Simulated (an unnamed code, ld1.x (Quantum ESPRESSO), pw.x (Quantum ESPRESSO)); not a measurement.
**Equation-of-state test of one PAW potential (radium)**

radium, PAW, made with ld1.x (Quantum ESPRESSO) 7.5 (PBE, scalar-relativistic). Core [Xe] 4f14 5d10, reference 6s2 6p6 6d0 7s2 7p0. Waves: 6s (bound): rcut 2.35, rcutus 3.00 bohr; 7s (bound): rcut 2.35, rcutus 3.00 bohr; 6p (bound): rcut 2.85, rcutus 3.45 bohr; 7p (bound, empty): rcut 2.85, rcutus 3.45 bohr; 6d (bound, empty): rcut 3.60, rcutus 4.70 bohr; 6d channel at 0.25 Ry: rcut 3.60, rcutus 4.70 bohr. Local part: all-electron potential smoothed inside 3.30 bohr (lloc = -1). Core correction: Bessel-smoothed model core inside 1.90 bohr. Augmentation charge: BESSEL, radius 2.25 bohr.

Atomic tests: configuration tests: test run stopped at test 1 of 7 (negative rho); lowest eigenvalue of the overlap operator: -1.69 (p channel); it is negative, so in a basis up to 400 Ry S is not positive definite.

Crystal test: fcc Ra in pw.x 7.5, no spin, 9³ k-points, Fermi–Dirac smearing 0.01 Ry, cutoffs 40/320 Ry. The lattice is a test structure that the element need not adopt, and mesh and smearing are coarse.

pw.x input:

```
&control
  calculation='scf', prefix='x', pseudo_dir='./', outdir='./tmp', tstress=.true., disk_io='none'
/
&system
  ibrav=0, nat=1, ntyp=1, ecutwfc=40, ecutrho=320, nbnd=12,
  occupations='smearing', smearing='fd', degauss=0.01
/
&electrons
  conv_thr=1e-09, mixing_beta=0.4, electron_maxstep=70
/
ATOMIC_SPECIES
Ra 1.0 Ra.UPF
CELL_PARAMETERS angstrom
  0.00000000 3.24329188 3.24329188
  3.24329188 0.00000000 3.24329188
  3.24329188 3.24329188 0.00000000
ATOMIC_POSITIONS crystal
Ra 0.0000 0.0000 0.0000
K_POINTS automatic
9 9 9 0 0 0
```

```bash
pw.x < Ra.scf.in > Ra.scf.out
```

Task: How does the run end?

Result: Failed (cdiaghg: S matrix not positive definite). The atomic test gives a lowest overlap eigenvalue of -1.69 in the p channel. The largest radius (4.70 bohr) exceeds half the bond length (4.33 bohr), so the spheres overlap, which is one possible source of error among others. The ghost test of this file was not conclusive. Its overlap operator is not positive definite. Atomic configuration tests: test run stopped at test 1 of 7 (negative rho). The log shows:

```
Message from routine setup:
     using ibrav=0 with symmetry is DISCOURAGED, use correct ibrav instead
     lattice parameter (alat)  =       8.6676  a.u.
     unit-cell volume          =     460.4524 (a.u.)^3
     number of electrons       =        10.00
     number of Kohn-Sham states=           12
     kinetic-energy cutoff     =      40.0000  Ry
     charge density cutoff     =     320.0000  Ry
     scf convergence threshold =      1.0E-09
     Exchange-correlation= SLA  PW   PBX  PBC
     number of k points=    35  Fermi-Dirac smearing, width (Ry)=  0.0100
     iteration #  1     ecut=    40.00 Ry     beta= 0.40
     Error in routine cdiaghg (47):
     S matrix not positive definite
```
